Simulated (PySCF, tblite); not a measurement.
**H6NF3, a solvent cluster as drawn: NMR shifts, interaction energy, infrared bands, spin-spin couplings and core binding energies**

Aim: the NMR shifts, interaction energy, infrared bands, spin-spin couplings and core binding energies of `N` with 3 × `F`.

Programs: tblite 0.8.0 and PySCF 2.14.0. All values are calculated, for the isolated system unless a continuum is named. Atoms count from 0, parts from 1.

## 1. Starting point

10 atoms, charge 0, multiplicity 1; geometry: rigid parts in contact. Parts: 1 = atoms 0–3, `N`, charge 0; 2 = atoms 4–5, `F`, charge 0; 3 = atoms 6–7, `F`, charge 0; 4 = atoms 8–9, `F`, charge 0.

## 2. Bringing the parts together with GFN2-xTB

Job settings and geometry (Å):

```
{"job": {"kind": "dock", "xc": "GFN2-xTB", "basis": "xTB"}, "charge": 0, "multiplicity": 1, "parts": [{"atoms": "0-3", "charge": 0, "multiplicity": 1}, {"atoms": "4-5", "charge": 0, "multiplicity": 1}, {"atoms": "6-7", "charge": 0, "multiplicity": 1}, {"atoms": "8-9", "charge": 0, "multiplicity": 1}]}
N      0.019696     0.135514     0.300698
H      1.012406    -0.049626     0.240463
H     -0.496439    -0.710469     0.084984
H     -0.222508     0.823720    -0.401985
F     -0.968289     0.951583     2.368252
H     -0.415655     0.615289     1.556497
F     -2.970537     0.662618     0.998027
H     -2.366472     0.881663     1.710279
F     -4.352408    -0.163529    -1.080991
H     -4.010714     0.174744    -0.267882
```

Level: GFN2-xTB search for minima from random contacts, gas phase.

The run is started by

```bash
$ OMP_NUM_THREADS=1 python cluster_run.py task.json out
```

This one command runs all jobs of the session in turn.

Standard output:

```text
step      E/eV     max force
  0    -548.20598    0.141
  1    -548.20714    0.125
  2    -548.20904    0.132
  3    -548.21028    0.116
  4    -548.21111    0.115
  5    -548.21209    0.075
  6    -548.21286    0.068
  7    -548.21353    0.088
  8    -548.21431    0.099
  9    -548.21530    0.106
 10    -548.21637    0.115
 11    -548.21742    0.087
 12    -548.21840    0.096
 13    -548.21952    0.105
 14    -548.22095    0.136
 15    -548.22263    0.142
 16    -548.22460    0.156
 17    -548.22759    0.246
 18    -548.23219    0.274
 19    -548.23692    0.182
 20    -548.24076    0.159
 21    -548.24389    0.187
 22    -548.24680    0.285
 23    -548.24944    0.257
 24    -548.25222    0.159
 25    -548.25449    0.174
 26    -548.25780    0.243
 27    -548.26536    0.308
 28    -548.27313    0.226
 29    -548.27573    0.599
 30    -548.28184    0.263
 31    -548.28492    0.226
 32    -548.29294    0.397
 33    -548.30237    0.563
 34    -548.31318    0.503
 35    -548.31885    0.551
 36    -548.32592    0.203
 37    -548.32836    0.129
 38    -548.32989    0.173
 39    -548.33263    0.180
 40    -548.33624    0.184
 41    -548.33994    0.127
 42    -548.34235    0.146
 43    -548.34378    0.182
 44    -548.34556    0.173
 45    -548.34965    0.278
 46    -548.35431    0.219
 47    -548.35847    0.169
 48    -548.36068    0.118
 49    -548.36205    0.110
 50    -548.36390    0.120
 51    -548.36674    0.114
 52    -548.36915    0.160
 53    -548.37143    0.179
 54    -548.37446    0.173
 55    -548.37900    0.177
 56    -548.38390    0.188
 57    -548.38698    0.120
 58    -548.38855    0.096
 59    -548.39000    0.117
 60    -548.39246    0.151
 61    -548.39583    0.189
 62    -548.39885    0.165
 63    -548.40096    0.139
 64    -548.40284    0.128
 65    -548.40402    0.124
 66    -548.40495    0.094
 67    -548.40585    0.085
 68    -548.40706    0.103
 69    -548.40870    0.116
 70    -548.40999    0.088
 71    -548.41048    0.050
 72    -548.41065    0.038
 73    -548.41077    0.043
 74    -548.41101    0.066
 75    -548.41142    0.082
 76    -548.41193    0.079
 77    -548.41229    0.043
 78    -548.41244    0.022
 79    -548.41250    0.027
 80    -548.41259    0.036
 81    -548.41278    0.046
 82    -548.41318    0.057
 83    -548.41385    0.068
 84    -548.41461    0.078
 85    -548.41526    0.084
 86    -548.41600    0.097
 87    -548.41709    0.099
 88    -548.41863    0.217
 89    -548.42167    0.253
 90    -548.42610    0.290
 91    -548.42795    0.138
 92    -548.43095    0.246
 93    -548.43234    0.159
 94    -548.43409    0.125
 95    -548.43612    0.174
 96    -548.43736    0.105
 97    -548.43853    0.112
 98    -548.43923    0.078
 99    -548.43943    0.073
100    -548.43955    0.028
101    -548.43963    0.025
102    -548.43974    0.028
103    -548.43992    0.040
104    -548.44017    0.054
105    -548.44064    0.056
106    -548.44120    0.051
107    -548.44167    0.059
108    -548.44197    0.051
109    -548.44219    0.047
110    -548.44240    0.039
111    -548.44272    0.059
112    -548.44315    0.074
113    -548.44380    0.088
114    -548.44455    0.076
115    -548.44525    0.059
116    -548.44568    0.053
117    -548.44601    0.047
118    -548.44636    0.053
119    -548.44648    0.081
120    -548.44686    0.042
121    -548.44709    0.039
122    -548.44767    0.048
123    -548.44819    0.050
124    -548.44855    0.027
125    -548.44868    0.015

distinct minima (kcal/mol above the one taken): 0.00 1.01 2.88
by PBE0-D3(BJ)/def2-SVP single points: 0.00 1.21 3.21
binding energy -37.808 kcal/mol
```

The steps of the relaxation:

```
step  energy from step 0 (eV)  largest force (eV/Å)
   0                   0.0000                0.1408
   5                  -0.0061                0.0750
  10                  -0.0104                0.1147
  15                  -0.0167                0.1422
  20                  -0.0348                0.1594
  25                  -0.0485                0.1741
  30                  -0.0759                0.2627
  35                  -0.1129                0.5516
  40                  -0.1303                0.1837
  45                  -0.1437                0.2778
  50                  -0.1579                0.1200
  55                  -0.1730                0.1773
  60                  -0.1865                0.1511
  65                  -0.1980                0.1247
  70                  -0.2040                0.0872
  75                  -0.2054                0.0813
  80                  -0.2066                0.0355
  85                  -0.2093                0.0848
  90                  -0.2201                0.2898
  95                  -0.2301                0.1741
 100                  -0.2336                0.0277
 105                  -0.2347                0.0565
 110                  -0.2364                0.0395
 115                  -0.2393                0.0583
 120                  -0.2409                0.0419
 125                  -0.2427                0.0149
```

Close pairs (by a distance rule), those that changed most:

```
 bond  before (Å)  after (Å)  change (Å)
N0–H5       1.413      1.205      -0.208
F4–H5       1.038      1.228      +0.190
F6–H7       0.959      0.998      +0.039
F8–H9       0.945      0.964      +0.020
N0–H2       1.014      1.025      +0.010
N0–H1       1.012      1.014      +0.003
N0–H3       1.013      1.014      +0.001
```

Bonds of the start that broke: F4–H5.

Contacts between the parts in the structure taken on (a selection, picked against the atoms' radii; other short pairs can be missing):

```
  atoms  distance (Å)  kind (by distance and angle)  angle (°)
H7···F4          1.38                 hydrogen bond        162
H9···F6          1.53                 hydrogen bond        157
H2···F8          1.85                 hydrogen bond        150
```

Minima and a leading contact of each: 0.00 kcal/mol, H7···F4 1.38 Å (hydrogen bond); 1.01 kcal/mol, H5···F6 1.46 Å (hydrogen bond); 2.88 kcal/mol, N0···H5 1.13 Å (bond).

## 3. Relaxing the molecule at PBE0-D3(BJ)/def2-SVPD

Job settings and geometry (Å):

```
{"job": {"xc": "PBE0", "basis": "def2-SVPD", "d3": "d3bj", "grid": 2, "kind": "geom", "shake": 0.01}, "charge": 0, "multiplicity": 1, "parts": [{"atoms": "0-3", "charge": 0, "multiplicity": 1}, {"atoms": "4-5", "charge": 0, "multiplicity": 1}, {"atoms": "6-7", "charge": 0, "multiplicity": 1}, {"atoms": "8-9", "charge": 0, "multiplicity": 1}]}
N     -0.187235     0.162397     0.105495
H      0.382160    -0.596458     0.355414
H     -1.019850    -0.146208    -0.466169
H      0.349743     0.888904    -0.417433
F     -1.294365     1.136705     2.043724
H     -0.690537     0.683538     1.089792
F     -3.499527     0.650783     1.457085
H     -2.627604     0.942524     1.858088
F     -2.828166    -0.387030    -0.630371
H     -3.313987    -0.039230     0.114193
```

Standard output:

```text
step   0  E = -357.35543468  max force = 0.044406
step   1  E = -357.35918388  max force = 0.008089
step   2  E = -357.34477710  max force = 0.031956
step   3  E = -357.35873431  max force = 0.010001
step   4  E = -357.36025590  max force = 0.002428
step   5  E = -357.35917731  max force = 0.013841
step   6  E = -357.36020894  max force = 0.005577
step   7  E = -357.36036941  max force = 0.001370
step   8  E = -357.36038307  max force = 0.000903
step   9  E = -357.36040622  max force = 0.000534
step  10  E = -357.36040416  max force = 0.000507
step  11  E = -357.36041463  max force = 0.000414
optimisation converged
```

It took 1.9 min on 1 thread of Arm Neoverse N1, shared host; peak memory 0.56 GiB.

Step by step: (the energy doesn't fall at every step)

```
step  energy from step 0 (eV)  largest force component (eV/Å)
   0                   0.0000                          2.2834
   1                  -0.1020                          0.4160
   2                   0.2900                          1.6432
   3                  -0.0898                          0.5143
   4                  -0.1312                          0.1249
   5                  -0.1018                          0.7117
   6                  -0.1299                          0.2868
   7                  -0.1343                          0.0704
   8                  -0.1347                          0.0464
   9                  -0.1353                          0.0275
  10                  -0.1352                          0.0261
  11                  -0.1355                          0.0213
```

Close pairs (by a distance rule), those that changed most:

```
 bond  before (Å)  after (Å)  change (Å)
N0–H5       1.222      1.179      -0.043
N0–H1       0.981      1.017      +0.036
F6–H7       1.003      1.035      +0.032
N0–H3       1.044      1.017      -0.027
F8–H9       0.955      0.976      +0.021
N0–H2       1.056      1.035      -0.021
```

The final coordinates are the input of the step that follows.

```
                         at the end point                value
  point group (found at 0.08 Å tolerance)                   Cs
rotational constants (GHz, main isotopes)  4.513, 4.047, 2.159
                        dipole moment (D)                 5.93
```

Contacts at the end point (a selection, picked against the atoms' radii; other short pairs can be missing):

```
  atoms  distance (Å)  kind (by distance and angle)  angle (°)
H7···F4          1.28                 hydrogen bond        170
H9···F6          1.44                 hydrogen bond        169
H2···F8          1.76                 hydrogen bond        156
```

Against the parts relaxed at this level the binding energy is -43.73 kcal/mol, without counterpoise. A hydrogen has moved between the parts, so this holds the energy of that transfer.

## 4. Shielding tensors: PBE0/pcSseg-2

Job settings and geometry (Å):

```
{"job": {"kind": "nmr", "xc": "PBE0", "basis": "pcSseg-2"}, "charge": 0, "multiplicity": 1, "parts": [{"atoms": "0-3", "charge": 0, "multiplicity": 1}, {"atoms": "4-5", "charge": 0, "multiplicity": 1}, {"atoms": "6-7", "charge": 0, "multiplicity": 1}, {"atoms": "8-9", "charge": 0, "multiplicity": 1}]}
N     -0.282958     0.073865     0.235997
H      0.300760    -0.692062     0.562665
H     -1.108652    -0.302537    -0.262226
H      0.256616     0.663380    -0.392939
F     -1.363601     1.305573     2.011858
H     -0.728938     0.695962     1.132629
F     -3.502476     0.794396     1.311553
H     -2.584169     1.074777     1.698644
F     -2.821123    -0.547110    -0.566952
H     -3.206355    -0.027191     0.163591
```

Level: GIAO PBE0/pcSseg-2 NMR shielding, non-relativistic, gas phase.

Standard output:

```text
coarse grid: 8040 points
cycle   1  E = -357.6479711182  dE = -1.128e-01  |g| = 8.804e-01  |ddm| = 1.596e+00
cycle   2  E = -357.5486520875  dE =  9.932e-02  |g| = 1.245e+00  |ddm| = 9.190e-01
cycle   3  E = -357.7654785376  dE = -2.168e-01  |g| = 9.851e-02  |ddm| = 5.521e-01
cycle   4  E = -357.7666286589  dE = -1.150e-03  |g| = 4.803e-02  |ddm| = 5.296e-02
cycle   5  E = -357.7669674271  dE = -3.388e-04  |g| = 6.932e-03  |ddm| = 1.965e-02
cycle   6  E = -357.7669728627  dE = -5.436e-06  |g| = 2.847e-03  |ddm| = 3.551e-03
final grid: 78040 points
cycle   7  E = -357.7611438825  dE = -1.582e-04  |g| = 4.086e-03  |ddm| = 2.824e-02
cycle   8  E = -357.7611433091  dE =  5.734e-07  |g| = 4.338e-03  |ddm| = 3.108e-03
cycle   9  E = -357.7611462795  dE = -2.970e-06  |g| = 7.091e-04  |ddm| = 1.809e-03
cycle  10  E = -357.7611463282  dE = -4.871e-08  |g| = 4.156e-04  |ddm| = 3.750e-04
cycle  11  E = -357.7611463522  dE = -2.400e-08  |g| = 4.294e-05  |ddm| = 1.685e-04
cycle  12  E = -357.7611463524  dE = -2.395e-10  |g| = 8.492e-06  |ddm| = 1.878e-05
converged SCF energy = -357.7611463524

GIAO shielding tensors (ppm)
atom      isotropic    diamagn.    paramagn.     s11        s22        s33       span
  0 N      231.765     314.815     -83.050    228.089    229.958    237.250      9.161
  1 H       29.301      30.449      -1.148     24.021     24.580     39.302     15.281
  2 H       24.020      27.506      -3.486     13.490     17.165     41.406     27.915
  3 H       29.306      30.631      -1.325     24.030     24.626     39.261     15.231
  4 F      305.392     475.172    -169.780    224.610    297.855    393.712    169.102
  5 H       11.966      16.680      -4.713     -6.099     -2.333     44.330     50.429
  6 F      360.009     471.285    -111.276    297.712    359.064    423.251    125.539
  7 H       14.956      21.653      -6.698     -2.748      1.190     46.426     49.175
  8 F      372.085     470.109     -98.024    318.742    369.370    428.143    109.401
  9 H       19.252      25.163      -5.912      3.461      7.459     46.835     43.375

== part 1 alone, relaxed ==
coarse grid: 2928 points
cycle   1  E = -56.4854757751  dE = -9.864e-02  |g| = 3.738e-01  |ddm| = 1.072e+00
cycle   2  E = -56.4618903745  dE =  2.359e-02  |g| = 5.060e-01  |ddm| = 5.352e-01
cycle   3  E = -56.5163106173  dE = -5.442e-02  |g| = 1.745e-02  |ddm| = 2.974e-01
cycle   4  E = -56.5163648184  dE = -5.420e-05  |g| = 3.059e-03  |ddm| = 1.552e-02
cycle   5  E = -56.5163664296  dE = -1.611e-06  |g| = 2.700e-04  |ddm| = 2.093e-03
final grid: 27112 points
cycle   6  E = -56.5163886034  dE = -1.783e-05  |g| = 5.457e-03  |ddm| = 8.488e-03
cycle   7  E = -56.5163836965  dE =  4.907e-06  |g| = 7.393e-03  |ddm| = 5.743e-03
cycle   8  E = -56.5163946497  dE = -1.095e-05  |g| = 1.136e-04  |ddm| = 3.521e-03
cycle   9  E = -56.5163946520  dE = -2.281e-09  |g| = 3.176e-05  |ddm| = 8.280e-05
cycle  10  E = -56.5163946522  dE = -2.318e-10  |g| = 3.120e-06  |ddm| = 4.846e-05
converged SCF energy = -56.5163946522

GIAO shielding tensors (ppm)
atom      isotropic    diamagn.    paramagn.     s11        s22        s33       span
  0 N      262.494     315.191     -52.697    229.863    278.809    278.811     48.948
  1 H       31.486      31.340       0.146     25.803     26.585     42.068     16.265
  2 H       31.486      31.346       0.139     25.803     26.585     42.068     16.265
  3 H       31.486      31.344       0.141     25.803     26.585     42.068     16.265

== part 2 alone, relaxed ==
coarse grid: 1712 points
cycle   1  E = -100.3581104884  dE = -3.814e-02  |g| = 4.992e-01  |ddm| = 6.681e-01
cycle   2  E = -100.3253390688  dE =  3.277e-02  |g| = 7.164e-01  |ddm| = 4.654e-01
cycle   3  E = -100.3976819882  dE = -7.234e-02  |g| = 2.269e-02  |ddm| = 2.548e-01
cycle   4  E = -100.3977513620  dE = -6.937e-05  |g| = 4.241e-03  |ddm| = 9.337e-03
cycle   5  E = -100.3977531765  dE = -1.814e-06  |g| = 2.701e-04  |ddm| = 1.312e-03
final grid: 16976 points
cycle   6  E = -100.3941208676  dE = -2.789e-05  |g| = 3.740e-03  |ddm| = 7.964e-03
cycle   7  E = -100.3941195414  dE =  1.326e-06  |g| = 4.805e-03  |ddm| = 2.651e-03
cycle   8  E = -100.3941226269  dE = -3.086e-06  |g| = 1.826e-04  |ddm| = 1.590e-03
cycle   9  E = -100.3941226309  dE = -3.941e-09  |g| = 1.524e-05  |ddm| = 6.192e-05
cycle  10  E = -100.3941226309  dE = -2.878e-11  |g| = 2.932e-06  |ddm| = 6.383e-06
converged SCF energy = -100.3941226309

GIAO shielding tensors (ppm)
atom      isotropic    diamagn.    paramagn.     s11        s22        s33       span
  0 F      410.886     463.822     -52.936    375.522    375.522    481.614    106.092
  1 H       29.189      29.665      -0.476     21.753     21.753     44.062     22.309
```

Wall time 31 s (1 thread of Arm Neoverse N1, shared host); peak memory 0.8 GiB.

No reference compound was run at this level, so shieldings alone are listed. Each atom is listed at this fixed geometry, with no averaging over motion; a spectrum would average atoms that exchange fast.

```
atoms  σ (ppm)
   H5    11.97
   H7    14.96
   H9    19.25
   H2    24.02
   H1    29.30
   H3    29.31
   N0    231.8
   F4    305.4
   F6    360.0
   F8    372.1
```

Charges from the same density, by scheme (e):

```
atoms  Mulliken    IAO  Hirshfeld  ESP fit
   N0     -0.19  -0.57      -0.12    -0.91
   F4     -0.50  -0.55      -0.26    -0.57
   F6     -0.43  -0.49      -0.21    -0.47
   F8     -0.40  -0.52      -0.22    -0.47
```

(Part 1 of 4 ends here.)
